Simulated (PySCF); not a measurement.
Symmetry of computed structures. Computed with PBE0-D3(BJ)/def2-TZVP geometry optimisation, gas phase in PySCF. The symmetry is that of the one conformer found, every atom within 0.08 Å of its image; none is proved a minimum here.

Task: What symmetry has `[CH2:1]=[CH:2][O:3][CH:4]=[O:5]` with C1–C2–O3–C4 180°, C2–O3–C4–O5 0°?

Result: Cs; near-prolate asymmetric top; symmetry number 1; 2 operations, which sort the 9 atoms into 9 sets; dipole 1.62 D, in the ab plane, which is the mirror; A, B, C = 20926, 3199, 2775 MHz.

Task: `[CH3:1][c:2]1[cH:3][cH:4][cH:5][cH:6][c:7]1[Cl:8]` with H–C1–C2–C3 0° (nearest H): symmetry, top, dipole?

Result: Cs; asymmetric top; symmetry number 1; 2 operations, which sort the 15 atoms into 14 sets; dipole 1.42 D, in the ab plane, which is the mirror; A, B, C = 2887, 1552, 1016 MHz; heavy atoms equivalent by symmetry: none.

Task: protonated hydrogen cyanide Ion (`C#[NH+]`): symmetry, top, dipole?

Result: C∞v; linear; symmetry number 1; dipole about the centre of mass 0.36 D, along the axis.

Task: boron monohydride (`[BH]`) [singlet]: symmetry, top, dipole?

Result: C∞v; linear; symmetry number 1; dipole 1.59 D, along the axis.

Run times: 4 timed runs behind this (PBE0-D3(BJ)/def2-TZVP geometry optimisation; inputs of 2 to 15 atoms) needed 1.2 s to 2.9 min of wall time each, on 1 to 2 threads of AMD EPYC 9R45 or Arm Neoverse V1. The hosts were shared, so the times are rough.
